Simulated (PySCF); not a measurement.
**[NO2]+ (SMILES O=[N+]=O): PBE/def2-TZVPPD**

Aim: the vertical singlet–triplet gap of [NO2]+ at PBE/def2-TZVPPD, from 2 runs. Input form: a Python script.

The results are computed with PySCF 2.14.0.

1 further run of the same task is left out (set aside as unsound or not needed).

### Step 1. The system as given

[NO2]+: 3 atoms, total charge +1, spin state singlet. As SMILES, `O=[N+]=O`. The shape is that of a PBE0-D4/def2-TZVP optimisation.

Bond lengths: O1–N2 1.110 Å, N2–O3 1.110 Å. Angles: O1–N2–O3 180.0°.

### Step 2. A single-point energy at PBE/def2-TZVPPD

geometry.xyz reads:

```xyz
3

O     -0.572980     0.927020    -0.209580
N     -0.000010    -0.000010     0.000000
O      0.572990    -0.927010     0.209580
```

calc.py reads:

```python
from pyscf import gto, dft

molecule = gto.M(
    atom='geometry.xyz',
    basis='def2-tzvppd',
    max_memory=1860,
    verbose=3,
    charge=1,
)

myscf = dft.RKS(molecule, xc='pbe')
myscf.grids.level = 5
myscf.conv_tol = 1e-10
myscf.kernel()
if not myscf.converged:
    myscf = myscf.newton().run(myscf.mo_coeff, myscf.mo_occ)

e_final = myscf.e_tot
print(f'total energy: {e_final:.8f} hartree')
```

Launch:

```sh
$ OMP_NUM_THREADS=1 python calc.py
```

What it wrote:

```text
converged SCF energy = -204.634249243647
total energy: -204.63424924 hartree
```

Wall time 11 s (1 thread of Arm Neoverse V1, shared host); peak memory 0.61 GiB.

### Step 3. The triplet at the same level

mol.xyz reads:

```xyz
3
NO2
O     -0.572980     0.927020    -0.209580
N     -0.000010    -0.000010     0.000000
O      0.572990    -0.927010     0.209580
```

input.py reads:

```python
from pyscf import gto, dft

mol = gto.M(
    atom='mol.xyz',
    charge=1,
    verbose=3,
    spin=2,
    basis='def2-tzvppd',
    max_memory=1860,
)

ks = dft.UKS(mol)
ks.xc = 'pbe'
ks.conv_tol = 1e-10
ks.grids.level = 5
ks.kernel()
if not ks.converged:
    ks = ks.newton().run(ks.mo_coeff, ks.mo_occ)

etot = ks.e_tot
print('E(%s) = %.9f' % ('PBE', etot))
```

Launch:

```sh
$ OMP_NUM_THREADS=1 python input.py
```

What it wrote:

```text
WARN: HOMO -0.0666419588398086 >= LUMO -0.39929970359723

WARN: HOMO -0.546780397466787 >= LUMO -0.713078400102682

WARN: HOMO -0.482442159520395 >= LUMO -0.720942499759744

WARN: HOMO -0.45826517541874 >= LUMO -0.680965641237563

WARN: HOMO -0.456247505258184 >= LUMO -0.680377143483442

WARN: HOMO -0.460834992883826 >= LUMO -0.677010167896896

WARN: HOMO -0.46605900440825 >= LUMO -0.665512639475985

WARN: HOMO -0.465988376180641 >= LUMO -0.668212736688604

WARN: HOMO -0.465950730098191 >= LUMO -0.668311131345857

WARN: HOMO -0.465849967974805 >= LUMO -0.668344679565712

WARN: HOMO -0.465857540004534 >= LUMO -0.668355202535638

WARN: HOMO -0.46585447040445 >= LUMO -0.668353290828948

WARN: HOMO -0.465856159702056 >= LUMO -0.668352368892443

WARN: HOMO -0.465856121382795 >= LUMO -0.668352609424069

converged SCF energy = -204.393921592887  <S^2> = 2.0031371  2S+1 = 3.0020907
E(PBE) = -204.393921593
```

Run time: 24 s. Hardware: 1 thread of Arm Neoverse V1, shared host; peak memory 0.62 GiB.

### Step 4. What came out

Level: PBE/def2-TZVPPD.

| quantity | value |
| --- | --- |
| singlet: total energy | -204.63425 Eh |
| singlet: HOMO energy | -19.51 eV |
| singlet: LUMO energy | -11.91 eV |
| singlet: HOMO–LUMO gap | 7.60 eV |
| triplet: total energy | -204.39392 Eh |
| triplet: HOMO energy (highest over α and β) | -12.68 eV |
| triplet: ⟨S²⟩ | 2.003 |
| vertical energy of the triplet above the singlet | 6.540 eV |

**Reading.** At this shape the triplet lies 6.54 eV (631 kJ/mol) above the singlet. Mulliken charges (triplet) run from +0.02 on O1 to +0.97 on N2; in a basis this large or diffuse they mean little.
